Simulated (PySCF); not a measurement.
**doublet CHN+ at 6 levels**

Aim: a comparison of 6 runs (UB3LYP/6-31G*, U-wB97M-V/aug-cc-pVTZ, UBHLYP/aug-cc-pVTZ, UBLYP/aug-cc-pVTZ, UCAM-B3LYP/aug-cc-pVTZ, UM06-2X/aug-cc-pVTZ) of doublet CHN+. 

The results are computed with PySCF 2.14.0.

2 further runs of the same task are left out: 1 that didn't finish, 1 set aside as unsound or not needed.

### 1 Starting point

The species is CHN+ (3 atoms), meant as a doublet with charge +1. SMILES of the parent species: `[C-]#[NH+]`. The shape is that of a PBE0-D4/def2-TZVP optimisation. That shape belongs to the parent species and isn't relaxed for this state.

Bond lengths: C1–N2 1.163 Å, N2–H3 0.997 Å. Angles: C1–N2–H3 180.0°.

### 2 The energy at UB3LYP/6-31G(d) (spherical functions) (run 1)

Input file input.py:

```python
from pyscf import gto, dft

system = gto.M(
    atom='''
C     -1.178188     1.669611    -0.456444
N      0.059356    -0.083280     0.023055
H      1.118831    -1.586331     0.433390
''',
    verbose=3,
    charge=1,
    max_memory=1860,
    spin=1,
    unit='bohr',
    basis='6-31g*',
)

mf = dft.UKS(system)
mf.xc = 'b3lyp'
mf.conv_tol = 1e-10
mf.grids.level = 5
mf.kernel()
if not mf.converged:
    mf = mf.newton().run(mf.mo_coeff, mf.mo_occ)

etot = mf.e_tot
print('Final energy', etot)
```

The run is started by

```sh
$ OMP_NUM_THREADS=1 python input.py
```

Output:

```text
WARN: HOMO -0.343561335867855 >= LUMO -0.343561335867857

converged SCF energy = -92.9523967013469  <S^2> = 0.77828598  2S+1 = 2.0280887
Final energy -92.95239670134694
```

Run time: 6 s. Hardware: 1 thread of Arm Neoverse N1, shared host; peak memory 0.21 GiB.

### 3 A single-point energy at U-wB97M-V/aug-cc-pVTZ (run 2)

Input file start.xyz:

```xyz
3

C     -0.623470     0.883520    -0.241540
N      0.031410    -0.044070     0.012200
H      0.592060    -0.839450     0.229340
```

Input file calc.py:

```python
from pyscf import gto, dft

mol = gto.M(
    atom='start.xyz',
    charge=1,
    spin=1,
    verbose=3,
    basis='aug-cc-pvtz',
    max_memory=1860,
)

mf = dft.UKS(mol, xc='wb97m-v')
mf.grids.level = 5
mf.nlcgrids.level = 1
mf.conv_tol = 1e-10
mf.kernel()
if not mf.converged:
    mf = mf.newton().run(mf.mo_coeff, mf.mo_occ)

energy = mf.e_tot
print('E = %.10f Eh' % energy)
```

The run is started by

```sh
$ OMP_NUM_THREADS=1 python calc.py
```

Output:

```text
converged SCF energy = -92.9595736507234  <S^2> = 0.77936173  2S+1 = 2.0291493
E = -92.9595736507 Eh
```

Wall time 90 s (1 thread of Arm Neoverse N1, shared host); peak memory 0.65 GiB.

### 4 A single-point energy at UBHLYP/aug-cc-pVTZ (run 3)

Input file run.py:

```python
from pyscf import gto, dft

molecule = gto.Mole()
molecule.atom = '''
C     -1.178188     1.669611    -0.456444
N      0.059356    -0.083280     0.023055
H      1.118831    -1.586331     0.433390
'''
molecule.verbose = 4
molecule.basis = 'aug-cc-pvtz'
molecule.charge = 1
molecule.max_memory = 1860
molecule.unit = 'bohr'
molecule.spin = 1
molecule.build()

mf = dft.UKS(molecule)
mf.xc = 'bhandhlyp'
mf.grids.level = 5
mf.conv_tol = 1e-10
mf.kernel()
if not mf.converged:
    mf = mf.newton().run(mf.mo_coeff, mf.mo_occ)

etot = mf.e_tot
print('E = %.10f Eh' % etot)
```

The run is started by

```sh
$ OMP_NUM_THREADS=1 python run.py
```

Output:

```text
PySCF version 2.14.0

[INPUT] num. atoms = 3
[INPUT] num. electrons = 13
[INPUT] charge = 1
[INPUT] spin (= nelec alpha-beta = 2S) = 1
[INPUT] symmetry False subgroup None
[INPUT] Mole.unit = bohr
[INPUT] Symbol           X                Y                Z      unit          X                Y                Z       unit  Magmom
[INPUT]  1 C     -0.623470239779   0.883520092301  -0.241539762861 AA   -1.178188000000   1.669611000000  -0.456444000000 Bohr   0.0
[INPUT]  2 N      0.031409842531  -0.044069878125   0.012200180598 AA    0.059356000000  -0.083280000000   0.023055000000 Bohr   0.0
[INPUT]  3 H      0.592059868071  -0.839450214176   0.229340111441 AA    1.118831000000  -1.586331000000   0.433390000000 Bohr   0.0

[... 41 lines left out ...]
WARN: HOMO -0.355575422692553 >= LUMO -0.355575422692549
[... 50 lines left out ...]
converged SCF energy = -92.9373213326915  <S^2> = 0.79827894  2S+1 = 2.0477099
E = -92.9373213327 Eh
```

Wall time 28 s (1 thread of Arm Neoverse N1, shared host); peak memory 0.59 GiB.

Runs 4 to 5 aren't shown in full; the table further down has their settings and results.

### 5 A single-point energy at UM06-2X/aug-cc-pVTZ (run 6)

Input file input.xyz:

```xyz
3
CHN
C     -0.623470     0.883520    -0.241540
N      0.031410    -0.044070     0.012200
H      0.592060    -0.839450     0.229340
```

Input file input.py:

```python
from pyscf import gto, dft

system = gto.M(
    atom='input.xyz',
    max_memory=1860,
    spin=1,
    charge=1,
    basis='aug-cc-pvtz',
    verbose=3,
)

myscf = dft.UKS(system, xc='m06-2x')
myscf.grids.level = 5
myscf.conv_tol = 1e-10
myscf.kernel()
if not myscf.converged:
    myscf = myscf.newton().run(myscf.mo_coeff, myscf.mo_occ)

e_tot = myscf.e_tot
print('E = %.10f Eh' % e_tot)
```

The run is started by

```sh
$ OMP_NUM_THREADS=1 python input.py
```

Output:

```text
converged SCF energy = -92.9565545285354  <S^2> = 0.78337107  2S+1 = 2.0330972
E = -92.9565545285 Eh
```

It took 75 s on 1 thread of Arm Neoverse N1, shared host; peak memory 0.65 GiB.

### 6 Overview of the runs

| run | level | nlc grid | energy (Eh) | HOMO energy (eV) | LUMO energy (eV) | ⟨S²⟩ | wall time |
| --- | --- | --- | --- | --- | --- | --- | --- |
| 1 | UB3LYP/6-31G* (spherical functions) | – | -92.952397 | -19.76 | -15.18 | 0.778 | 6 s |
| 2 | U-wB97M-V/aug-cc-pVTZ | 1 | -92.959574 | -22.45 | -12.70 | 0.779 | 90 s |
| 3 | UBHLYP/aug-cc-pVTZ | – | -92.937321 | -21.48 | -13.50 | 0.798 | 28 s |
| 4 | UBLYP/aug-cc-pVTZ | – | -92.976061 | -18.43 | -16.19 | 0.769 | 24 s |
| 5 | UCAM-B3LYP/aug-cc-pVTZ | – | -92.942800 | -21.58 | -13.70 | 0.781 | 42 s |
| 6 | UM06-2X/aug-cc-pVTZ | – | -92.956555 | -21.51 | -17.48 | 0.783 | 75 s |

### 7 Results

| quantity | value |
| --- | --- |
| run 6: total energy | -92.95655 Eh |
| run 6: HOMO energy (highest over α and β) | -21.51 eV |
| run 6: LUMO energy (lowest over α and β) | -17.48 eV |
| run 6: ⟨S²⟩ | 0.783 |

In words: Totals of different functionals can't be ranked against each other. All runs together took 4.4 min, the longest 90 s.
